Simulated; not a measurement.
Computed with an electronic-structure code on PBE0-D4/def2-TZVP structures; ΔE is electronic, products minus reactants. CCSD(T)/CBS is the MP2 limit (def2-TZVPP, def2-QZVPP) plus CCSD(T) − MP2 in def2-TZVPP, frozen cores. This one scheme is used for every species. Functionals use def2-TZVPP. B3LYP here is the variant with VWN-RPA as its local correlation; programs differ in this. One conformer a species, not always the lowest.

Reaction (substitution at a C–N bond): `C=C(N)CF` + H₂S → `C=C(S)CF` + NH₃

```json
{"level": "B3LYP-D4", "ΔE (kJ/mol)": "8.0", "difference from CCSD(T)/CBS": "7.5"}
{"level": "ωB97X-V", "ΔE (kJ/mol)": "8.9", "difference from CCSD(T)/CBS": "8.4"}
{"level": "ωB97M-V", "ΔE (kJ/mol)": "7.3", "difference from CCSD(T)/CBS": "6.8"}
{"level": "PBE", "ΔE (kJ/mol)": "8.0", "difference from CCSD(T)/CBS": "7.5"}
{"level": "PBE0", "ΔE (kJ/mol)": "9.1", "difference from CCSD(T)/CBS": "8.6"}
{"level": "SCS-MP2/def2-TZVPP", "ΔE (kJ/mol)": "1.7", "difference from CCSD(T)/CBS": "1.2"}
{"level": "CCSD(T)/def2-TZVPP", "ΔE (kJ/mol)": "3.7", "difference from CCSD(T)/CBS": "3.2"}
{"level": "HF/def2-QZVPP", "ΔE (kJ/mol)": "14.7", "difference from CCSD(T)/CBS": "14.2"}
{"level": "MP2/def2-QZVPP", "ΔE (kJ/mol)": "-2.3", "difference from CCSD(T)/CBS": "-2.8"}
{"level": "MP2/CBS(def2)", "ΔE (kJ/mol)": "-3.6", "difference from CCSD(T)/CBS": "-4.1"}
{"level": "CCSD(T)/CBS", "ΔE (kJ/mol)": "0.5", "difference from CCSD(T)/CBS": "0"}
```

Largest T1 diagnostic among the species: 0.011.

The D4 term adds −3.4 kJ/mol with B3LYP and −1.7 kJ/mol with PBE0; it sums over pairs of atoms, weighted by their polarisabilities, and B3LYP, whose exchange is more repulsive, gets the larger term. In def2-TZVPP, CCSD(T) changes the Hartree–Fock value by −11.1 kJ/mol (the triples alone add −2.4 kJ/mol) and MP2 changes it by −15.3 kJ/mol.

CCSD(T)/CBS has its own doubt, a few kJ/mol and more with outer-core shells, so smaller differences from it don't rank the levels.

Wall-clock times of runs on species here (3 to 11 atoms): B97M-V/def2-TZVPP single point (2 runs), 0.55 to 1.2 s each on 2 threads; wB97X-V/def2-TZVPP single point (4 runs), 0.45 to 6.5 s each on 2 to 4 threads; CCSD(T)/def2-QZVPP single point (2 runs), 8 to 10 s each on 2 threads; CCSD(T)/def2-TZVPP single point (4 runs), 0.3 s to 1.9 min each on 2 to 4 threads. They ran on AMD EPYC 7R13 or Arm Neoverse V1 (where recorded). Some hosts were shared with other jobs. The program was a development build.
